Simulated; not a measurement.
`CCC(C)F` → `CCCF` + `[CH2]` (triplet) at 400 K and 1 bar (formal loss of a carbene).

Calculated with an electronic-structure code (gas phase, PBE0-D4/def2-TZVP geometries, no zero-point term in ΔE). CBS: MP2 limit from def2 TZ/QZ plus the TZ coupled-cluster correction, frozen cores. This one scheme is used for every species. Triplets are unrestricted, without spin–orbit coupling. One conformer a species, not always the lowest.

```csv
species,CCSD(T)/CBS energy (Eh),H − E (kJ/mol),S (J/(mol·K))
`CCC(C)F`,-257.43047,357.7,357.1
`CCCF`,-218.16231,278.6,320.1
`[CH2]` (triplet),-39.09499,59.0,205.7
```

H − E and S are ideal-gas, rigid-rotor, harmonic terms from PBE0-D4/def2-TZVP, for one conformer and one mirror image of each species, with the whole ground term of open shells counted as degenerate. 1 Eh = 2625.50 kJ/mol, R = 8.31446 J/(mol·K).

By hand: ΔE, ΔH, ΔS and ΔG.

ΔE = (-218.16231) + (-39.09499) − (-257.43047) = 0.17317 Eh = 454.7 kJ/mol. Δ(H − E) = 278.6 + 59.0 − 357.7 = -20.1, so ΔH = 434.6 kJ/mol. ΔS = 320.1 + 205.7 − 357.1 = 168.7 J/(mol·K). ΔG = 434.6 − 400 × (168.7)/1000 = 367.1 kJ/mol.

By hand: the equilibrium constant, and the temperature at which ΔG would vanish if ΔH and ΔS stayed fixed.

log₁₀ K = −ΔG/(RT ln 10) = -47.9. ΔG = 0 at ΔH/ΔS = 2576 K, far beyond where these terms or the molecules hold.

The number of gas molecules changes by +1, which sets the sign of ΔS. A doubt of 5 kJ/mol in ΔE shifts log₁₀ K by 0.7 here. Other conformers and mirror images would add mixing entropy, several J/(mol·K) or more a flexible species. A triplet takes part, so the spin changes. These are equilibria of isolated gas molecules and say nothing of rates. Largest T1 diagnostic: 0.011 (customary marks: 0.02 for closed shells, 0.045 for open ones).

Wall-clock times of runs on species here (3 to 14 atoms): PBE0-D4/def2-TZVP relaxation (3 runs), 2.4 to 23 s each; PBE0-D4/def2-TZVP vibrational analysis (3 runs), 1.9 s to 3.2 min each. They ran on 2 to 4 threads of AMD EPYC 7R13 or Intel Xeon Platinum 8175M (where recorded). Some hosts were shared with other jobs. The program was a development build.
